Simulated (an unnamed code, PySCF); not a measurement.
This unnamed-code input computes a BLYP/def2-TZVPD energy:

Unnamed-code input:
```yaml
crystal:
  periodic: [false, false, false]
  atoms:
    - {symbol: N, position_ang: [-0.00000000, -0.00000000, -0.61062679]}
    - {symbol: O, position_ang: [0.00000000, 0.00000000, 0.53429844]}
basis:
  gaussian:
    orbitals: def2-TZVPD
hamiltonian:
  xc: {name: BLYP}
magnetization: {spin_polarized: true, initial_magnetization: 1}
output: {forces: true}
```

Task: Write an input for the same energy in PySCF and say what it gives.

Result: 
```python
from pyscf import gto, scf, dft

mol = gto.M(
    atom='''
    N    -0.00000000   -0.00000000   -0.61062679
    O     0.00000000    0.00000000    0.53429844
    ''',
    basis='def2-tzvpd',
    charge=0,
    spin=1,
    symmetry='C2v',
    verbose=4,
)

mf = dft.UKS(mol, xc='blyp').density_fit(auxbasis='def2-universal-jkfit')
mf.grids.level = 3
mf.conv_tol = 1e-9
mf.max_cycle = 100
mf.max_memory = 1500
mf.kernel()
if not mf.converged:
    mf = mf.newton()
    mf.kernel(mf.make_rdm1())
mf.analyze()
```
It gives -129.94022 Eh, and the unnamed code -129.94019 Eh, a difference of 0.03 mEh, from the treatment of integrals and grids.
